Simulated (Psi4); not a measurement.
# C2H5N (aziridine): CCSD/def2-SVPD

Aim: the vertical singlet–triplet gap of C2H5N (aziridine) at CCSD/def2-SVPD, from 2 runs. 

Program for the calculation: Psi4 1.11.

4 further runs of the same task are left out: 3 that didn't finish, 1 set aside as unsound or not needed.

### Step 1. The molecule

C2H5N has 8 atoms, charge 0, and is taken as a singlet. As SMILES, `C1CN1`. The shape is that of a PBE0-D4/def2-TZVP optimisation.

Bond lengths: C1–C2 1.474 Å, C1–N3 1.458 Å, C2–N3 1.458 Å, C1–H4 1.085 Å, C1–H5 1.084 Å, C2–H6 1.084 Å, C2–H7 1.085 Å, N3–H8 1.013 Å. Some angles: C1–C2–N3 59.6°, C2–C1–N3 59.6°, C1–N3–C2 60.7°, C1–C2–H6 119.8°, C1–C2–H7 117.8°, N3–C2–H6 114.9°, N3–C2–H7 118.8°, C2–C1–H4 117.8°, C2–C1–H5 119.8°, N3–C1–H4 118.8°.

### Step 2. A single-point energy at CCSD/def2-SVPD

Input file c2h5n.json:

```json
{
  "schema_name": "qcschema_input",
  "schema_version": 1,
  "molecule": {
    "schema_name": "qcschema_molecule",
    "schema_version": 2,
    "symbols": ["C", "C", "N", "H", "H", "H", "H", "H"],
    "geometry": [-0.83516446, 0.70460328, -0.99518647, 1.32624759, 0.07804569, 0.64757135, -1.22153786, -0.71665974, 1.33386319, -0.99000862, -0.27637245, -2.78980268, -1.60694751, 2.60281428, -0.98541658, 2.13667553, 1.51748787, 1.86007632, 2.6571439, -1.33361752, -0.01787681, -1.46640858, -2.57628252, 0.94679058],
    "molecular_charge": 0,
    "molecular_multiplicity": 1,
    "fix_symmetry": "c1"
  },
  "driver": "energy",
  "model": {
    "method": "ccsd",
    "basis": "def2-SVPD"
  },
  "keywords": {
    "puream": true,
    "e_convergence": 1e-09,
    "d_convergence": 1e-08,
    "scf_type": "pk",
    "num_frozen_docc": 3
  }
}
```

Launch:

```console
$ psi4 --qcschema c2h5n.json -n 1 --memory 2200MB
```

stdout:

```text
[...]
  Running in c1 symmetry.
[...]
  Nuclear repulsion =   76.577779533024326
[...]
  Multiplicity = 1
[...]
  Nalpha       = 12
  Nbeta        = 12
[...]
    Number of basis functions: 100
[...]
   @RHF iter   1:  -132.88541134365414   -2.64018e-01   3.23416e-03 DIIS/ADIIS
[...]
   @RHF iter  11:  -132.95076403015906   -2.41585e-12   2.26009e-09 DIIS
[...]
    Orbital Energies [Eh]
    ---------------------
    Doubly Occupied:
       1A    -15.560209     2A    -11.261327     3A    -11.260573
       4A     -1.256236     5A     -0.886209     6A     -0.832340
       7A     -0.703762     8A     -0.643680     9A     -0.528695
      10A     -0.487723    11A     -0.480130    12A     -0.395845
[...]
  @RHF Final Energy:  -132.95076403015906
   => Energetics <=
    Nuclear Repulsion Energy =             76.5777795330243265
    One-Electron Energy =                -330.4636291561573671
    Two-Electron Energy =                 120.9350855929739765
    Total Energy =                       -132.9507640301590641
[...]
 Multipole Moments:
 ------------------------------------------------------------------------------------
     Multipole            Electronic (a.u.)      Nuclear  (a.u.)        Total (a.u.)
 ------------------------------------------------------------------------------------
 L = 1.  Multiply by 2.5417464519 to convert [e a0] to [Debye]
 Dipole X            :         -0.6002587            0.9675909            0.3673322
 Dipole Y            :         -0.2473945            0.0092730           -0.2381216
 Dipole Z            :          0.6954164           -1.2695430           -0.5741266
 Magnitude           :                                                    0.7219807
[...]
      * MP2 total energy                      = -133.417776367183080
[...]
      * CCSD total energy                     = -133.448920555535750
[...]
```

The result, in JSON:

```text
{
 "driver": "energy",
 "model": {
  "method": "ccsd",
  "basis": "def2-SVPD"
 },
 "success": true,
 "return_result": -133.44892055553575,
 "properties": {
  "calcinfo_nbasis": 100,
  "calcinfo_nmo": 100,
  "calcinfo_nalpha": 12,
  "calcinfo_nbeta": 12,
  "calcinfo_natom": 8,
  "nuclear_repulsion_energy": 76.57777953302433,
  "return_energy": -133.44892055553575,
  "scf_one_electron_energy": -330.46362915615737,
  "scf_two_electron_energy": 120.93508559297398,
  "scf_dipole_moment": [0.3673321561174753, -0.23812155322092232, -0.57412655410695],
  "scf_total_energy": -132.95076403015906,
  "scf_iterations": 11,
  "mp2_same_spin_correlation_energy": -0.11237446009133717,
  "mp2_opposite_spin_correlation_energy": -0.3546378769332578,
  "mp2_singles_energy": -2.0332364736421188e-25,
  "mp2_doubles_energy": -0.467012337024595,
  "mp2_correlation_energy": -0.467012337024595,
  "mp2_total_energy": -133.41777636718308,
  "ccsd_same_spin_correlation_energy": -0.10205275417132853,
  "ccsd_opposite_spin_correlation_energy": -0.39610377120591567,
  "ccsd_singles_energy": 0.0,
  "ccsd_doubles_energy": -0.4981565253772442,
  "ccsd_correlation_energy": -0.49815652537724425,
  "ccsd_total_energy": -133.44892055553575,
  "ccsd_iterations": 16
 }
}
```

It took 29 s on 1 thread of Intel Xeon Platinum 8488C (Sapphire Rapids), shared host; peak memory 1.1 GiB.

### Step 3. The triplet

Input file c2h5n.py:

```python
import psi4

psi4.set_memory(2200000000)
psi4.set_num_threads(1)
psi4.set_output_file('psi4.out', False)

molecule = psi4.geometry("""
0 3
C     -0.441950     0.372860    -0.526630
C      0.701820     0.041300     0.342680
N     -0.646410    -0.379240     0.705850
H     -0.523890    -0.146250    -1.476300
H     -0.850360     1.377350    -0.521460
H      1.130680     0.803020     0.984310
H      1.406100    -0.705720    -0.009460
H     -0.775990    -1.363310     0.501020
symmetry c1
""")

psi4.set_options({
    'basis': 'def2-SVPD',
    'reference': 'uhf',
    'puream': True,
    'e_convergence': 1e-09,
    'd_convergence': 1e-06,
    'scf_type': 'pk',
    'num_frozen_docc': 3,
    'maxiter': 150,
    'guess': 'sap',
    'orbital_optimizer_package': 'ooo',
})

E = psi4.energy('ccsd')
print('E =', round(E, 9))
```

Launch:

```console
$ python c2h5n.py
```

psi4.out:

```text
[...]
  Running in c1 symmetry.
[...]
  Nuclear repulsion =   76.577779518895539
[...]
  Multiplicity = 3
[...]
  Nalpha       = 13
  Nbeta        = 11
[...]
    Number of basis functions: 100
[...]
   @UHF iter   1:  -130.88066131621579   -1.30881e+02   1.81089e-02 ADIIS+DIIS
[...]
   @UHF iter  17:  -132.72040178386439   -8.76639e-10   1.10247e-07 Converged
[...]
   @S^2 Observed:                2.012027971E+00
[...]
    Orbital Energies [Eh]
    ---------------------
    Alpha Occupied:
       1A    -15.729322     2A    -11.330034     3A    -11.329243
       4A     -1.387928     5A     -1.000851     6A     -0.904821
       7A     -0.813481     8A     -0.752522     9A     -0.614908
      10A     -0.608670    11A     -0.584678    12A     -0.528246
      13A     -0.097798
    Alpha Virtual:
      14A      0.094827    15A      0.096342    16A      0.138176
      17A      0.181406    18A      0.191936    19A      0.209409
      20A      0.216454    21A      0.247893    22A      0.265101
      23A      0.274550    24A      0.275876    25A      0.306098
[...]
  @UHF Final Energy:  -132.72040178386396
   => Energetics <=
    Nuclear Repulsion Energy =             76.5777795188955395
    One-Electron Energy =                -328.3024410879301627
    Two-Electron Energy =                 119.0042597851706603
    Total Energy =                       -132.7204017838639629
  UHF NO Occupations:
  HONO-2 :   11  A 1.9978342
  HONO-1 :   12  A 1.0000000
  HONO-0 :   13  A 1.0000000
  LUNO+0 :   14  A 0.0021658
  LUNO+1 :   15  A 0.0020045
[...]
 Multipole Moments:
 ------------------------------------------------------------------------------------
     Multipole            Electronic (a.u.)      Nuclear  (a.u.)        Total (a.u.)
 ------------------------------------------------------------------------------------
 L = 1.  Multiply by 2.5417464519 to convert [e a0] to [Debye]
 Dipole X            :         -0.5946600            0.9675909            0.3729309
 Dipole Y            :          1.8192479            0.0092730            1.8285209
 Dipole Z            :          1.4762760           -1.2695430            0.2067330
 Magnitude           :                                                    1.8775794
[...]
      * MP2 total energy                      = -133.159247847767318
[...]
      * CCSD total energy                     = -133.199173432128305
```

On the terminal:

```text
E = -133.199173432
```

It took 1.9 min on 1 thread of Intel Xeon Platinum 8488C (Sapphire Rapids), shared host; peak memory 1.1 GiB.

### Step 4. What came out

At CCSD/def2-SVPD, 3 core orbitals frozen:

| quantity | value |
| --- | --- |
| singlet: total energy | -133.44892 Eh |
| singlet: HOMO energy (Hartree–Fock orbitals) | -10.77 eV |
| singlet: LUMO energy (Hartree–Fock orbitals) | 2.89 eV |
| singlet: HOMO–LUMO gap (Hartree–Fock orbitals) | 13.67 eV |
| singlet: correlation energy (3 core orbitals frozen) | -498.2 mEh |
| singlet: T1 diagnostic | 0.009 |
| triplet: total energy | -133.19917 Eh |
| triplet: HOMO energy (Hartree–Fock orbitals) (highest over α and β) | -2.66 eV |
| triplet: LUMO energy (Hartree–Fock orbitals) (lowest over α and β) | -0.77 eV |
| triplet: correlation energy (3 core orbitals frozen) | -478.8 mEh |
| triplet: ⟨S²⟩ of the reference determinant | 2.012 |
| triplet: T1 diagnostic | 0.042 |
| vertical energy of the triplet above the singlet | 6.796 eV |

What this shows: At this shape the triplet lies 6.80 eV (157 kcal/mol) above the singlet.
